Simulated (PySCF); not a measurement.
Stepwise substitution at one centre (B Cl-OH). All species are isolated molecules in the gas phase. One relaxed conformer stands for each flexible species; it need not be the lowest. Boric acid (`OB(O)O`) is in a polar conformer (dipole 3.0 D at PBE0), not its symmetric C3h minimum, which has no dipole. Strings in code marks are SMILES.

The S1–T1 gap (TDA) from two functionals at the same geometries (PBE0-D3(BJ)/def2-TZVP), both in PySCF: PBE-D3(BJ)/def2-TZVP and PBE0-D3(BJ)/def2-TZVP. Excitations are Tamm–Dancoff values on a coarser integration grid. The basis has no diffuse functions, so Rydberg states are missing or too high.

```
species                                                                            PBE-D3(BJ)/def2-TZVP (eV)
---------------------------------------------------------------------------------  -------------------------
0 of 3 Cl replaced by OH (`B(Cl)(Cl)Cl`)                                                                0.19
1 of 3 Cl replaced by OH (`OB(Cl)Cl` (H–O–B–Cl torsion 180°))                                           0.18
2 of 3 Cl replaced by OH (`OB(O)Cl` (H–O–B–Cl torsion 180°, Cl–B–O–H torsion 0°))                       0.12
3 of 3 Cl replaced by OH (`OB(O)O`)                                                                     0.14
```

What does PBE0-D3(BJ)/def2-TZVP give for each?


- 0 of 3 Cl replaced by OH (`B(Cl)(Cl)Cl`): 0.20
- 1 of 3 Cl replaced by OH (`OB(Cl)Cl` (H–O–B–Cl torsion 180°)): 0.20
- 2 of 3 Cl replaced by OH (`OB(O)Cl` (H–O–B–Cl torsion 180°, Cl–B–O–H torsion 0°)): 0.34
- 3 of 3 Cl replaced by OH (`OB(O)O`): 0.31
Over these rows, all four members of the series, none with an instability flagged (it was tested for open shells, ions and some series alone), PBE minus PBE0-D3(BJ): mean -0.10 eV, from -0.22 eV to -0.01 eV.
